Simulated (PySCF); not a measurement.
**Functional benchmark on one molecule**

Molecule: SMILES O=CC(C)C, C4H8O.

Atoms are numbered as in `[CH3:1][CH:2]([CH3:3])[CH:4]=[O:5]`. Hydrogens are named by the atom that carries them.

Geometry PBE0-D3(BJ)/def2-SVP throughout; GIAO in PySCF 2.14, gas phase, one conformer, non-relativistic; equivalent atoms averaged; basis pcSseg-2.

Reference values (measured; solution, not stated per compound (mostly CDCl3 or CCl4); Pretsch, Buehlmann, Badertscher, Structure Determination of Organic Compounds, 4th ed. (2009)): δ(C2) = 41.1 ppm, δ(C1/C3) = 15.5 ppm, δ(H(C2)) = 2.39 ppm, δ(H(C1)/H(C3)) = 1.13 ppm. Computed shifts are taken against TMS, calculated as an isolated molecule at each level.

How do the functionals HF, LDA, PBE, BLYP, BP86, OPBE, KT2, KT3, B97-D, B3LYP, PBE0, mPW1PW91, WP04, B97-2, BHandHLYP, CAM-B3LYP, wB97X-D, LC-wPBE perform against the reference? Times are CPU seconds on shared hosts with different chips, so compare them loosely.

Results:


```tsv
functional	kind	C2	C1/C3	H(C2)	H(C1)/H(C3)	mean abs. error C	mean abs. error H	core-s
HF	Hartree–Fock	40.4	16.7	1.83	1.14	1.0	0.29	17
LDA	LDA	52.5	15.5	2.41	1.02	5.7	0.06	37
PBE	GGA	50.5	16.7	2.31	1.04	5.3	0.08	45
BLYP	GGA	51.6	17.4	2.25	1.08	6.2	0.09	44
BP86	GGA	50.4	16.8	2.31	1.05	5.3	0.08	44
OPBE	GGA	47.6	16.6	2.35	1.03	3.8	0.07	46
KT2	GGA	48.3	16.0	2.27	1.04	3.8	0.10	45
KT3	GGA	47.6	16.7	2.25	1.06	3.8	0.10	42
B97-D	GGA	49.4	17.3	2.28	1.09	5.0	0.08	45
B3LYP	global hybrid	49.1	17.1	2.18	1.09	4.8	0.12	31
PBE0	global hybrid	47.5	16.5	2.21	1.06	3.7	0.12	32
mPW1PW91	global hybrid	47.6	16.7	2.20	1.06	3.8	0.13	31
WP04	global hybrid	49.3	18.0	2.20	1.10	5.3	0.11	67
B97-2	global hybrid	47.1	16.9	2.20	1.07	3.7	0.12	61
BHandHLYP	global hybrid	45.8	16.9	2.06	1.11	3.0	0.17	72
CAM-B3LYP	range-separated hybrid	48.0	16.7	2.15	1.10	4.0	0.14	89
wB97X-D	range-separated hybrid	47.3	16.9	2.16	1.08	3.8	0.14	78
LC-wPBE	range-separated hybrid	45.7	16.3	2.15	1.07	2.7	0.15	94
```

For 13C the closest is HF (1.0 ppm) and the furthest BLYP (6.2 ppm).

For 1H the closest is LDA (0.06 ppm, with OPBE, B97-D, BP86, PBE practically level) and the furthest HF (0.29 ppm). One molecule is a small sample, and vibrational and solvent effects are absent from the calculation.

Hardware used for the timed runs behind this: one thread of Intel Xeon Platinum 8488C (where recorded). Some machines were shared with other jobs.
